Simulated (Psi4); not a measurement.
CH$_{4}$O, charge -1, doublet, at the geometry of the source list (a state made from the parent by changing its charge; the spin is typed, not shown lowest) (a gas-phase anion, which may not be bound at this level); Psi4 with MP2/6-31G*.

Here is a job for Psi4.
```
memory 2 GB

molecule {
-1 2
C    -0.36290000    0.00740000    0.01720000
O     0.90680000   -0.43770000   -0.39480000
H    -0.49680000   -0.09510000    1.09940000
H    -1.08980000   -0.62370000   -0.49020000
H    -0.53830000    1.05070000   -0.26620000
H     1.58100000    0.09850000    0.03460000
}

set {
  basis 6-31g*
  reference uhf
  freeze_core true
}

energy('mp2')
print_variables()
```

Output, abridged:

```
    SCF Algorithm Type (re)set to DF.

   => Loading Basis Set <=

    Name: 6-31G*
    Role: ORBITAL
    Keyword: BASIS

         ---------------------------------------------------------
                                   SCF
               by Justin Turney, Rob Parrish, Andy Simmonett
                          and Daniel G. A. Smith
                              UHF Reference
         ---------------------------------------------------------

  ==> Geometry <==

    Molecular point group: c1
    Full point group: C1

    Geometry (in Angstrom), charge = -1, multiplicity = 2:

       Center              X                  Y                   Z               Mass
    ------------   -----------------  -----------------  -----------------  -----------------
         C           -0.662692923310     0.209684481197     0.196048409174    12.000000000000
         O            0.607007076690    -0.235415518803    -0.215951590826    15.994914619570
         H           -0.796592923310     0.107184481197     1.278248409174     1.007825032230
         H           -1.389592923310    -0.421415518803    -0.311351590826     1.007825032230
         H           -0.838092923310     1.252984481197    -0.087351590826     1.007825032230
         H            1.281207076690     0.300784481197     0.213448409174     1.007825032230

  Running in c1 symmetry.

  Rotational constants: A =      4.26970  B =      0.84085  C =      0.81076 [cm^-1]
  Rotational constants: A = 128002.30320  B =  25207.96025  C =  24306.10119 [MHz]
  Nuclear repulsion =   40.511135326034946

  Charge       = -1
  Multiplicity = 2
  Electrons    = 19
  Nalpha       = 10
  Nbeta        = 9

  ==> Algorithm <==

  SCF Algorithm Type is DF.
  DIIS enabled.
  MOM disabled.
  Fractional occupation disabled.
  Guess Type is SAD.
  Energy threshold   = 1.00e-08
  Density threshold  = 1.00e-08
  Integral threshold = 1.00e-12

  ==> Primary Basis <==

  Basis Set: 6-31G*
    Blend: 6-31G*
    Number of shells: 20
    Number of basis functions: 38
    Number of Cartesian functions: 38
    Spherical Harmonics?: false
    Max angular momentum: 2

   => Loading Basis Set <=

    Name: (6-31G* AUX)
    Role: JKFIT
    Keyword: DF_BASIS_SCF

  ==> Integral Setup <==

  SCF_SUBTYPE=INCORE selected. In-core MEM_DF algorithm will be used.
  Using in-core AOs.

  ==> MemDFJK: Density-Fitted J/K Matrices <==

    J tasked:                   Yes
    K tasked:                   Yes
    wK tasked:                   No
[...]
  @DF-UHF Final Energy:  -114.82781257338505
    Total Energy =                       -114.8278125733850459
[...]
 Magnitude           :                                                    1.6494938

 ------------------------------------------------------------------------------------

  //>>>>>>>>>>>>>>>>>>>>>>>>>>>>>>>>>>>//
  //               DFMP2               //
  //<<<<<<<<<<<<<<<<<<<<<<<<<<<<<<<<<<<//

   => Loading Basis Set <=

    Name: (6-31G* AUX)
    Role: RIFIT
    Keyword: DF_BASIS_MP2

	 --------------------------------------------------------
	                          DF-MP2
	      2nd-Order Density-Fitted Moller-Plesset Theory

	        Rob Parrish, Justin Turney, Andy Simmonett,
	           Ed Hohenstein, and C. David Sherrill
	 --------------------------------------------------------

	 --------------------------------------------------------
	                 NBF =    38, NAUX =   168
	 --------------------------------------------------------
	   CLASS    FOCC     OCC    AOCC    AVIR     VIR    FVIR
	   ALPHA       2      10       8      28      28       0
	    BETA       2       9       7      29      29       0
	 --------------------------------------------------------

	-----------------------------------------------------------
	 ==================> DF-MP2 Energies <====================
	-----------------------------------------------------------
	 Reference Energy          =    -114.8278125733850459 [Eh]
	 Singles Energy            =      -0.0000000000000000 [Eh]
	 Same-Spin Energy          =      -0.0835458487667242 [Eh]
	 Opposite-Spin Energy      =      -0.2401824211435697 [Eh]
	 Correlation Energy        =      -0.3237282699102939 [Eh]
	 Total Energy              =    -115.1515408432953365 [Eh]
	-----------------------------------------------------------
	 ================> DF-SCS-MP2 Energies <==================
	-----------------------------------------------------------
	 SCS Same-Spin Scale       =       0.3333333333333333 [-]
	 SCS Opposite-Spin Scale   =       1.2000000000000000 [-]
	 SCS Same-Spin Energy      =      -0.0278486162555747 [Eh]
	 SCS Opposite-Spin Energy  =      -0.2882189053722836 [Eh]
	 SCS Correlation Energy    =      -0.3160675216278583 [Eh]
	 SCS Total Energy          =    -115.1438800950129036 [Eh]
	-----------------------------------------------------------

  Variable Map:
  ----------------------------------------------------------------------------
[...]
  Array Variable Map:
  ----------------------------------------------------------------------------
[...]
[...]
```
